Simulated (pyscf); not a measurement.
Four-centre exchange: AlH₃ (SMILES [AlH3]) + H₂O (SMILES O) → AlH₃ (SMILES [AlH3]) + H₂O (SMILES O)

Gas phase, singlet surface, charge 0. Bonds broken: Al1–H2, O5–H6. Bonds formed: Al1–H6, H2–O5. PySCF, gas phase, ωB97X-D3(BJ)/def2-SVP geometries. Correlated levels are frozen-core, on RHF or UHF. ΔMP2 is the change of the MP2 total energy from the triple- to the quadruple-zeta basis.

Transition state (Å):

```xyz
7

Al    -0.3657     0.4892    -0.0633
H      0.1024    -1.1775    -1.4902
H      0.9456     1.2993     0.2382
H     -1.7844     1.0945    -0.3852
O     -0.1569    -1.3091    -0.0210
H     -0.5600    -1.1857     1.4159
H     -0.9668    -1.8202    -0.2072
```

One imaginary mode, 1545i cm⁻¹; descent along it reached the two sides named, in the forms told below.

| bond | change | reactant side (Å) | saddle | product side |
|---|---|---|---|---|
| Al1–H2 | breaks | 1.597 | 2.244 | 2.7 |
| O5–H6 | breaks | 0.968 | 1.498 | 2.7 |
| Al1–H6 | forms | 2.596 | 2.243 | 1.603 |
| H2–O5 | forms | 2.7 | 1.498 | 0.965 |

Electronic energies relative to the separated reactants (kJ/mol):

```
level                             barrier  reaction energy  reverse barrier
--------------------------------  -------  ---------------  ---------------
ωB97X-D3(BJ)/def2-TZVP              371.5              0.0            371.5
PBE/def2-TZVP                       285.4              0.0            285.4
r²SCAN/def2-TZVP                    306.5              0.0            306.5
B3LYP-D3(BJ)/def2-TZVP              323.6              0.0            323.6
PBE0-D3(BJ)/def2-TZVP               332.7              0.0            332.7
M06-2X/def2-TZVP                    351.5              0.0            351.5
ωB97M-D3(BJ)/def2-TZVP              354.2              0.0            354.2
HF/def2-TZVP                        492.9              0.0            492.9
MP2/def2-QZVPP                      350.2              0.0            350.2
CCSD/def2-TZVPP                     366.4              0.0            366.4
CCSD(T)/def2-TZVPP                  333.9              0.0            333.9
CCSD(T)/def2-TZVPP + ΔMP2(QZVPP)    333.3              0.0            333.3
```

With CCSD(T)/def2-TZVPP + ΔMP2(QZVPP) energies and thermal terms (ideal gas, 1 atm, RRHO with modes under 100 cm⁻¹ raised to 100, one conformer, R ln 2 for rigid chiral ones), in kJ/mol:

```tsv
T (K)	ΔH‡	ΔG‡	ΔH	ΔG
298	317.1	356.3	0.0	0.0
600	319.1	395.6	0.0	0.0
900	323.5	432.8	0.0	0.0
1200	328.2	468.6	0.0	0.0
```

On the reactant side the descent ends in an adduct with a Al–O contact (not fully relaxed), 94.9 kJ/mol under the separated species and 466.4 kJ/mol under the saddle at ωB97X-D3(BJ)/def2-TZVP. On the product side the descent ends in an adduct with a Al–O contact, 91.4 kJ/mol under the separated species and 462.9 kJ/mol under the saddle at ωB97X-D3(BJ)/def2-TZVP. Both are the same adduct, H₃Al–OH₂, with the exchanged hydrogens swapped; their small difference in energy comes from conformation or incomplete relaxation, not from the exchange. The same reactants have a lower exit, to HO–AlH₂ + H₂ (barrier -25.9 kJ/mol at ωB97M-D3(BJ), against +354.2 kJ/mol here). One saddle was located; it need not be the lowest between these sides. A restricted solution here is unstable towards spin polarisation, so biradical character is likely and single-reference numbers are less safe. The CCSD(T) − MP2 part came from the unnamed code, without density fitting, on the same reference.
